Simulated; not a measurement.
Basis-set extrapolation for `FC=C(F)F` (PBE0-D4/def2-TZVP geometry, frozen core, the Gaussian-basis code of the program). Multiplicity 1, RHF reference.

```tsv
	def2-TZVPP	def2-QZVPP
HF	-374.742554	-374.759022
MP2 correlation	-1.047632	-1.140536
CCSD(T) correlation	-1.095594	not run
```

Energies in hartree. Use E(X) = E(∞) + A·exp(−7.88·√X) for Hartree–Fock and E(X) = E(∞) + B·X^(−2.97) for correlation, with X = 3 and 4, and add CCSD(T) minus MP2 of the smaller set to the MP2 limit.

Question: What is the CCSD(T) energy at the basis-set limit?

Answer: HF limit: -374.759022 + (-0.016468) × 0.13774 = -374.76129. MP2 limit: -1.140536 + (-0.092904) × 0.74074 = -1.20935. Higher-order term: -1.095594 − (-1.047632) = -0.04796. Total: -376.01860 hartree, 473.8 kJ/mol below CCSD(T)/def2-TZVPP.

Wall times of runs on this molecule (6 atoms): PBE0-D4/def2-TZVPP single point, 1.4 s; PBE0-D4/def2-TZVP vibrational analysis, 42 s. They ran on 2 threads (processor not recorded). The program was a development build.
